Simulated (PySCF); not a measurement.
F₂, triplet, at the geometry of the source list (a higher spin typed on purpose: for a closed-shell molecule this is an excited state). Base run: B3LYP/6-311G** in PySCF.

PySCF was given this input:
```python
from pyscf import gto, scf, dft

mol = gto.M(
    atom='''
F     0.70100000    0.00000000    0.00000000
F    -0.70100000    0.00000000    0.00000000
''',
    basis='6-311g**',
    spin=2,
    verbose=4,
)

mf = dft.UKS(mol)
mf.xc = 'b3lyp'
mf.kernel()
```

The base run was repeated with changes; each row names its change, and settings that it needs were set with it.

```tsv
change	E (Eh)	HOMO (eV)	<S^2>
base	-199.45068	-7.86	2.006
functional = o3lyp	-199.39290	-6.92	2.006
functional = tpss	-199.47187	-5.81	2.004
functional = blyp	-199.45129	-5.50	2.003
functional = bhandhlyp	-199.36539	-11.01	2.013
functional = mn15	-199.27064	-9.02	2.004
functional = m06l	-199.42664	-6.42	2.007
functional = pw6b95	-199.64983	-8.57	2.007
functional = x3lyp	-199.39469	-8.00	2.006
functional = revpbe	-199.39415	-5.48	2.003
functional = b3lyp5	-199.38258	-7.77	2.006
functional = m06	-199.36676	-8.29	2.006
functional = lc_wpbe	-199.33528	-10.91	2.004
```

Absolute energies of different levels of theory aren't comparable as measures of quality.

Open shells are given as the SCF converged; they aren't shown to be the lowest states, and a large step between rows can be another state.
